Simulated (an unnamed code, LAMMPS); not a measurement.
## Corundum (α-Al2O3), bulk modulus

Reference value: 254 GPa (measured, 298 K, copied from a table, unchecked, no zero-point or thermal correction, with K' = 4.34, our sources range from 239 to 254; as tabulated in BurnMan's mineral tables).

**Question.** What do ionic model binks1994, LDA, PBE, PBE-D4, PBEsol-D3(BJ), r²SCAN-D4, r²SCAN+rVV10 give, and how far is each from the reference?

**Answer.** 
```csv
level (code),value (GPa),cell (Å³/atom),difference (%)
"ionic model binks1994 (shell model, LAMMPS)",383,8.51,+51
LDA (unnamed code),257,8.32,+1.2
PBE (unnamed code),230,8.76,-9.4
PBE-D4 (unnamed code),240,8.59,-5.5
PBEsol-D3(BJ) (unnamed code),249,8.43,-2.0
r²SCAN-D4 (unnamed code),260,8.44,+2.4
r²SCAN+rVV10 (unnamed code),259,8.46,+2.0
```

The reference is not for a static lattice or low temperature, so close values are not ranked against it. Off by more than 20 %, or 28 % on the side where a correction would as a rule narrow the miss (bounds picked here): ionic model binks1994 (+51 %).

The measured value isn't corrected to a static lattice, so vibrations enter the comparison. A static lattice is as a rule stiffer than a warm one, by over a tenth in soft solids.  Each level is taken at its own relaxed cell. Cutoffs differ between the levels. The unnamed code's density-functional and Hartree–Fock values are scalar-relativistic unless marked +SOC, with PAW data made under PBE.

Empirical potentials (ionic model binks1994) are fitted to chosen data: where that held the value shown, agreement is built in, and what lay outside the fit can be far off.

Differences are worked out from the printed values.

The unnamed code is a quantum-chemistry and plane-wave program.
